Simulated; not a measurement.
Starting geometry of a relaxation: [methylamine]+ (intended: bonds 3 C–H, 1 C–N, 2 H–N), torsions set: H3-C1-N2-H6 = 180 deg.

```xyz
7

C     -0.5504    -0.0634     0.1614
N      0.8636    -0.2510    -0.1209
H     -1.1199    -0.7787    -0.4312
H     -0.8350     0.9420    -0.1477
H     -0.8244    -0.1921     1.2185
H      1.4162     0.4065     0.4215
H      1.0498    -0.0634    -1.1017
```
Charge +1, spin multiplicity 2.

Calculation: PBE/def2-TZVP, unrestricted as run.

After 8 energy evaluations the energy has fallen by 14.3 kcal/mol and the intended bonds are there. The end point (Cs): first-order saddle, 52i cm⁻¹. The set torsions now read -155°. The lowest imaginary mode moves mainly H6, H7, H4.
A push along the imaginary mode changes the energy by only -0.01 kcal/mol: the bonds are those of the previous point (now against before: another conformation, H–C–N–H torsions 0/55/56/124/125/180° against 25/28/87/90/155/158°). The end point (Cs): minimum. The set torsions now read -180°.

Final geometry:
```xyz
7

C     -0.5765    -0.0270     0.1186
N      0.7935     0.0076    -0.1831
H     -1.1372    -0.6717    -0.5631
H     -0.9830     1.0148     0.1289
H     -0.7173    -0.3289     1.1856
H      1.4482     0.5682     0.3763
H      1.1935    -0.5200    -0.9683
```

At the end point <S²> = 0.75. Bonds are judged by distance (1.2 times the sum of covalent radii, 1.32 for bridging hydrogen, 1.5 where pieces are held stiffly; atoms across a flat four-ring of two O, N, S or halogen bridges, and doubly bridged s-block atoms, are not joined).
